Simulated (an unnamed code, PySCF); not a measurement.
Dimer: H2O (SMILES O) (first 3 atoms) with C2H4 (SMILES C=C); geometry from B3LYP-D3(BJ)/def2-TZVP, rigid monomers moved along the line of their centres of mass till H3···C5 is 3.44 Å.
(charge 0, multiplicity 1):
```
atom    x (Å)    y (Å)    z (Å)
----  -------  -------  -------
O      0.1368   0.0734  -0.5066
H     -0.6768   0.5221  -0.7576
H      0.1165   0.0402   0.4589
C     -0.3421  -0.6136   3.8034
C      0.2862   0.5538   3.8536
H     -1.4216  -0.6824   3.8653
H      0.1977  -1.5474   3.7024
H      1.3658   0.6230   3.7958
H     -0.2539   1.4871   3.9584
```

Monomers are frozen at their geometry in the pair; levels with a basis set take the counterpoise correction.

Cores are frozen in the correlated methods. CBS(a, b) extrapolates the correlation energy as X⁻³ and adds the Hartree–Fock energy of set b.

Run with the unnamed code (Gaussian basis) for Hartree–Fock, density functionals and correlated methods; PySCF for the dispersion terms. Each number belongs to the level named beside it.

PBE/def2-TZVPPD gives -4.8 kJ/mol for the interaction energy.

### Question
Where do these levels fall relative to PBE: PBE-D3(BJ)/def2-TZVPPD, r2SCAN/def2-TZVPPD, B3LYP/def2-TZVPPD, wB97M-V/def2-TZVPPD, MP2/CBS(aug-cc-pVDZ, aug-cc-pVTZ), MP2/CBS(aug-cc-pVDZ, aug-cc-pVTZ) + ΔCCSD(T)/aug-cc-pVDZ.

### Answer
PBE-D3(BJ)/def2-TZVPPD -1.3; r2SCAN/def2-TZVPPD 0.0; B3LYP/def2-TZVPPD 1.2; wB97M-V/def2-TZVPPD -0.4; MP2/CBS(aug-cc-pVDZ, aug-cc-pVTZ) -0.5; MP2/CBS(aug-cc-pVDZ, aug-cc-pVTZ) + ΔCCSD(T)/aug-cc-pVDZ -0.3 kJ/mol. B3LYP lies above PBE, r2SCAN is level with it and the rest lie below; the widest gap is to PBE-D3(BJ)/def2-TZVPPD.

The unnamed code is a program for electronic structure.
